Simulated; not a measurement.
System: rutile PbO2. Method: PBE-D3(BJ) (plane waves, PAW).

Numerical settings: plane-wave cutoff 520 eV, 12×12×16 k mesh (along the axes of the cell as run), Fermi–Dirac smearing 0.05 eV, scalar-relativistic PAW data made under PBE.

Cell (relaxed at this level):

```cif
data_O4Pb2
_chemical_formula_sum 'Pb2 O4'
_space_group_name_H-M_alt 'P42/mnm'
_space_group_IT_number 136
_space_group_name_Hall '-P 4n 2n'
_cell_length_a 5.03022
_cell_length_b 5.03022
_cell_length_c 3.44050
_cell_angle_alpha 90.000
_cell_angle_beta 90.000
_cell_angle_gamma 90.000
loop_
_atom_site_label
_atom_site_type_symbol
_atom_site_symmetry_multiplicity
_atom_site_Wyckoff_symbol
_atom_site_fract_x
_atom_site_fract_y
_atom_site_fract_z
_atom_site_occupancy
Pb1 Pb 2 a 0.00000 0.00000 0.00000 1
O1 O 4 f 0.30750 0.30750 0.00000 1
```

Question: Estimate the bulk modulus B0 and pressure derivative B′ of the bulk modulus that the calculation returns.

Answer: 
* **bulk modulus B0**: 116 GPa
* **pressure derivative B′ of the bulk modulus**: 5.9

Note: the bulk modulus comes from volumes at which shape and atoms were relaxed.

Spin–orbit coupling is not included.

It cost roughly 30 core-minutes of CPU time.
